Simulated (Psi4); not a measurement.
# HSE06/6-31G(d) (spherical functions) run of C5H12O (3-methyl-1-butanol)

What is the energy change on altering one bond length of C5H12O (3-methyl-1-butanol) at HSE06/6-31G* (spherical functions)? The job is set up through a Python script.

Program for the calculation: Psi4 1.11.

2 further runs of the same task are left out: 2 set aside as unsound or not needed.

### Step 1. Starting point

The species is C5H12O (18 atoms), meant as a singlet with charge 0. SMILES: `CC(C)CCO`. The coordinates come from a PBE0-D4/def2-TZVP relaxation. This is one conformer, not always the lowest.

Some bond lengths: C1–C2 1.521 Å, C2–C3 1.522 Å, C2–C4 1.526 Å, C4–C5 1.517 Å, C5–O6 1.414 Å, C1–H7 1.093 Å, C1–H8 1.095 Å, C1–H9 1.093 Å, C2–H10 1.096 Å, C3–H11 1.092 Å, C3–H12 1.095 Å, C3–H13 1.093 Å, C4–H14 1.098 Å, C4–H15 1.099 Å, C5–H16 1.099 Å, C5–H17 1.092 Å. Some angles: C1–C2–C3 110.7°, C1–C2–C4 110.2°, C3–C2–C4 112.1°, C2–C4–C5 115.2°, C4–C5–O6 113.3°, C1–C2–H10 108.3°, C3–C2–H10 107.9°, C4–C2–H10 107.5°, C2–C1–H7 111.3°, C2–C1–H8 110.8°.

### Step 2. Energy and gradient at HSE06/6-31G(d) (spherical functions)

Input file calc.py:

```python
import psi4

psi4.set_memory(1600000000)
psi4.set_num_threads(1)
psi4.set_output_file('c5h12o.out', False)

molecule = psi4.geometry("""
0 1
C      0.665220    -0.849030     1.713110
C     -0.159960    -0.211150     0.605360
C     -1.164260    -1.205570     0.041340
C      0.757040     0.354030    -0.476100
C      0.059340     1.144540    -1.566740
O     -0.688330     2.238480    -1.073170
H      0.027370    -1.221630     2.518620
H      1.243040    -1.696480     1.329490
H      1.371520    -0.135960     2.147090
H     -0.720750     0.628070     1.032860
H     -1.830010    -0.744920    -0.691010
H     -0.651870    -2.042320    -0.445600
H     -1.789310    -1.618890     0.836790
H      1.315110    -0.465990    -0.947290
H      1.511280     0.998100    -0.003580
H      0.799640     1.480310    -2.306060
H     -0.658860     0.517500    -2.099790
H     -0.086200     2.830890    -0.615330
symmetry c1
no_reorient
no_com
""")

psi4.set_options({
    'basis': '6-31G*',
    'puream': True,
    'e_convergence': 1e-09,
    'd_convergence': 1e-08,
    'scf_type': 'pk',
    'dft_radial_points': 99,
    'dft_spherical_points': 590,
})

e_tot, wfn = psi4.gradient('HSE06', return_wfn=True)
psi4.oeprop(wfn, 'DIPOLE', 'MULLIKEN_CHARGES', 'WIBERG_LOWDIN_INDICES')
print('gradient / Eh bohr^-1')
print(e_tot.np.round(6))
print(f'energy = {wfn.energy():.10f} Eh')
```

Command:

```bash
$ python calc.py
```

c5h12o.out:

```text
[...]
  Running in c1 symmetry.
[...]
  Nuclear repulsion =  259.440690851228339
[...]
  Multiplicity = 1
[...]
  Nalpha       = 25
  Nbeta        = 25
[...]
    Number of basis functions: 108
[...]
   @RKS iter   1:  -272.19500524785883   -2.43706e-01   8.80362e-03 DIIS/ADIIS
[...]
   @RKS iter  11:  -272.66442405232470   -5.00222e-12   9.64072e-09 DIIS
[...]
    Orbital Energies [Eh]
    ---------------------
    Doubly Occupied:
       1A    -19.192814     2A    -10.247683     3A    -10.208221
       4A    -10.202419     5A    -10.191969     6A    -10.189937
       7A     -1.026063     8A     -0.815169     9A     -0.728839
      10A     -0.683036    11A     -0.628966    12A     -0.558923
      13A     -0.490095    14A     -0.466892    15A     -0.448394
      16A     -0.422853    17A     -0.415146    18A     -0.381259
      19A     -0.372949    20A     -0.355631    21A     -0.332953
      22A     -0.322116    23A     -0.313793    24A     -0.301301
      25A     -0.257273
[...]
  @RKS Final Energy:  -272.66442405232470
   => Energetics <=
    Nuclear Repulsion Energy =            259.4406908512283394
    One-Electron Energy =                -882.6372101160275179
    Two-Electron Energy =                 381.6739812592951466
    DFT Exchange-Correlation Energy =     -31.1418860468205914
    Empirical Dispersion Energy =           0.0000000000000000
    VV10 Nonlocal Energy =                  0.0000000000000000
    Total Energy =                       -272.6644240523247049
[...]
  -Total Gradient:
     Atom            X                  Y                   Z
    ------   -----------------  -----------------  -----------------
       1       -0.000291535330     0.000423349082    -0.000447013502
       2        0.000524836412    -0.000935871407    -0.000491982269
       3        0.000298820380     0.000625176859     0.000082417200
       4       -0.000896719062     0.000806343121     0.000317473679
       5        0.000475704270    -0.003472719792    -0.000408649397
       6        0.006091860115     0.003538397377     0.002566611666
       7        0.001113051379     0.000765125014    -0.001662865831
       8       -0.001105424982     0.001543753921     0.000505114293
       9       -0.001423226868    -0.001226163769    -0.000992605765
      10        0.000930899129    -0.001708188585    -0.000313414387
      11        0.001424013506    -0.000834663769     0.001387941133
      12       -0.000750724813     0.001617094030     0.000899621911
[...]
 Multipole Moments:
 ------------------------------------------------------------------------------------
     Multipole            Electronic (a.u.)      Nuclear  (a.u.)        Total (a.u.)
 ------------------------------------------------------------------------------------
 L = 1.  Multiply by 2.5417464519 to convert [e a0] to [Debye]
 Dipole X            :          8.2037098           -7.6182419            0.5854679
 Dipole Y            :        -22.3896850           22.3619607           -0.0277243
 Dipole Z            :         11.3346046          -11.2010681            0.1335365
 Magnitude           :                                                    0.6011433
[...]
  Mulliken Charges: (a.u.)
   Center  Symbol    Alpha    Beta     Spin     Total
       1     C     3.25690  3.25690  0.00000 -0.51380
       2     C     3.05720  3.05720  0.00000 -0.11439
       3     C     3.26143  3.26143  0.00000 -0.52286
       4     C     3.17114  3.17114  0.00000 -0.34227
       5     C     3.03518  3.03518  0.00000 -0.07036
       6     O     4.32219  4.32219  0.00000 -0.64438
       7     H     0.41545  0.41545  0.00000  0.16910
       8     H     0.41843  0.41843  0.00000  0.16313
       9     H     0.41796  0.41796  0.00000  0.16408
      10     H     0.41630  0.41630  0.00000  0.16740
      11     H     0.40975  0.40975  0.00000  0.18049
[...]
```

On the terminal:

```text
gradient / Eh bohr^-1
[[-2.920e-04  4.230e-04 -4.470e-04]
 [ 5.250e-04 -9.360e-04 -4.920e-04]
 [ 2.990e-04  6.250e-04  8.200e-05]
 [-8.970e-04  8.060e-04  3.170e-04]
 [ 4.760e-04 -3.473e-03 -4.090e-04]
 [ 6.092e-03  3.538e-03  2.567e-03]
 [ 1.113e-03  7.650e-04 -1.663e-03]
 [-1.105e-03  1.544e-03  5.050e-04]
 [-1.423e-03 -1.226e-03 -9.930e-04]
 [ 9.310e-04 -1.708e-03 -3.130e-04]
 [ 1.424e-03 -8.350e-04  1.388e-03]
 [-7.510e-04  1.617e-03  9.000e-04]
 [ 1.321e-03  9.180e-04 -1.429e-03]
 [-1.220e-03  1.427e-03  5.790e-04]
 [-1.519e-03 -1.183e-03 -7.170e-04]
 [-1.537e-03 -2.570e-04  1.828e-03]
 [ 1.117e-03  5.460e-04  8.140e-04]
 [-4.540e-03 -2.586e-03 -2.510e-03]]
energy = -272.6644240523 Eh
```

Run time: 2.6 min. Hardware: 1 thread of Intel Xeon Platinum 8375C at 2.90GHz (Ice Lake), shared host; peak memory 0.79 GiB.

### Step 3. The distorted shape

Input file c5h12o.xyz:

```xyz
18
C5H12O
C      0.977725    -0.642383     1.315410
C      0.152545    -0.004503     0.207660
C     -0.851755    -0.998923    -0.356360
C      1.069545     0.560677    -0.873800
C      0.371845     1.351187    -1.964440
O     -0.375825     2.445127    -1.470870
H      0.339875    -1.014983     2.120920
H      1.555545    -1.489833     0.931790
H      1.684025     0.070687     1.749390
H     -0.408245     0.834717     0.635160
H     -1.517505    -0.538273    -1.088710
H     -0.339365    -1.835673    -0.843300
H     -1.789310    -1.618890     0.836790
H      1.627615    -0.259343    -1.344990
H      1.823785     1.204747    -0.401280
H      1.112145     1.686957    -2.703760
H     -0.346355     0.724147    -2.497490
H      0.226305     3.037537    -1.013030
```

Input file c5h12o.py:

```python
import psi4

psi4.set_memory('1600 MB')
psi4.set_num_threads(1)
psi4.core.set_output_file('output.dat', False)

with open('c5h12o.xyz') as f:
    atoms = ''.join(f.readlines()[2:])
mol = psi4.geometry('0 1\n' + atoms + 'symmetry c1')

options = {'basis': '6-31G*', 'puream': True, 'e_convergence': 1e-09, 'd_convergence': 1e-08, 'scf_type': 'pk', 'dft_radial_points': 99, 'dft_spherical_points': 590}
psi4.set_options(options)

energy_value = psi4.gradient("hse06", molecule=mol)
print('gradient / Eh bohr^-1')
print(energy_value.np.round(6))
```

Command:

```bash
$ python c5h12o.py
```

output.dat, shortened:

```text
[...]
  Running in c1 symmetry.
[...]
  Nuclear repulsion =  257.598148390525523
[...]
  Multiplicity = 1
[...]
  Nalpha       = 25
  Nbeta        = 25
[...]
    Number of basis functions: 108
[...]
   @RKS iter   1:  -272.07991326467999   -2.98661e-01   8.97134e-03 ADIIS/DIIS
[...]
   @RKS iter  12:  -272.58995858991733    7.16227e-12   5.14482e-09 DIIS
[...]
  @RKS Final Energy:  -272.58995858991733
   => Energetics <=
    Nuclear Repulsion Energy =            257.5981483905255232
    One-Electron Energy =                -878.7465695064539659
    Two-Electron Energy =                 379.5974652306863391
    DFT Exchange-Correlation Energy =     -31.0390027046752657
    Empirical Dispersion Energy =           0.0000000000000000
    VV10 Nonlocal Energy =                  0.0000000000000000
    Total Energy =                       -272.5899585899173303
[...]
 Multipole Moments:
[...]
  -Total Gradient:
     Atom            X                  Y                   Z
    ------   -----------------  -----------------  -----------------
       1       -0.001391607684     0.000156858841    -0.001346284739
       2        0.008612185620     0.003850700197    -0.011181829674
       3        0.034054263891     0.021487564066    -0.047674469115
       4       -0.000441667098     0.002712924275     0.003955937034
       5        0.000759618915    -0.004388606629    -0.000069997142
       6        0.005818152745     0.004146142689     0.002611570546
       7        0.001513965318     0.000475583681    -0.000443217337
       8       -0.001060221795     0.001546455225     0.000478754653
       9       -0.001718734897    -0.001403205009    -0.000542028153
      10        0.000623273534    -0.001435261753     0.000202545664
      11        0.007627173183     0.002175678496    -0.005844073327
      12        0.004121518487     0.005889701519    -0.006368207172
[...]
```

Standard output:

```text
gradient / Eh bohr^-1
[[-1.3920e-03  1.5700e-04 -1.3460e-03]
 [ 8.6120e-03  3.8510e-03 -1.1182e-02]
 [ 3.4054e-02  2.1488e-02 -4.7674e-02]
 [-4.4200e-04  2.7130e-03  3.9560e-03]
 [ 7.6000e-04 -4.3890e-03 -7.0000e-05]
 [ 5.8180e-03  4.1460e-03  2.6120e-03]
 [ 1.5140e-03  4.7600e-04 -4.4300e-04]
 [-1.0600e-03  1.5460e-03  4.7900e-04]
 [-1.7190e-03 -1.4030e-03 -5.4200e-04]
 [ 6.2300e-04 -1.4350e-03  2.0300e-04]
 [ 7.6270e-03  2.1760e-03 -5.8440e-03]
 [ 4.1220e-03  5.8900e-03 -6.3680e-03]
 [-5.1281e-02 -3.3493e-02  6.6751e-02]
 [-1.5510e-03  1.2070e-03  7.0700e-04]
 [-8.1100e-04 -5.0200e-04 -1.5360e-03]
 [-1.5280e-03 -1.2900e-04  1.7240e-03]
 [ 1.1330e-03  4.7000e-04  1.0610e-03]
 [-4.4720e-03 -2.7640e-03 -2.4820e-03]]
```

Wall time 2.6 min (1 thread of Intel Xeon Platinum 8375C at 2.90GHz (Ice Lake), shared host); peak memory 0.79 GiB.

### Step 4. Results

At HSE06/6-31G* (spherical functions):

| quantity | value |
| --- | --- |
| first shape: total energy | -272.66442 Eh |
| first shape: dipole moment | 1.53 D |
| first shape: HOMO energy | -7.00 eV |
| first shape: LUMO energy | 1.93 eV |
| first shape: HOMO–LUMO gap | 8.93 eV |
| first shape: largest force on an atom | 0.386 eV/Å |
| distorted shape: total energy | -272.58996 Eh |
| distorted shape: dipole moment | 2.02 D |
| distorted shape: HOMO energy | -7.11 eV |
| distorted shape: LUMO energy | 0.10 eV |
| distorted shape: HOMO–LUMO gap | 7.21 eV |
| distorted shape: largest force on an atom | 4.659 eV/Å |
| energy change with the C3–H13 bond stretched from 1.093 to 1.639 Å | 2.026 eV |

What this shows: With the C3–H13 bond stretched from 1.093 to 1.639 Å the energy rises by 2.03 eV (47 kcal/mol). The first shape isn't relaxed at this level, so the change isn't measured from a minimum. The largest force (first shape) is 0.39 eV/Å: the shape isn't a stationary point for this species at this level. Mulliken charges (first shape) run from -0.64 on O6 to +0.41 on H18; they depend strongly on the basis.
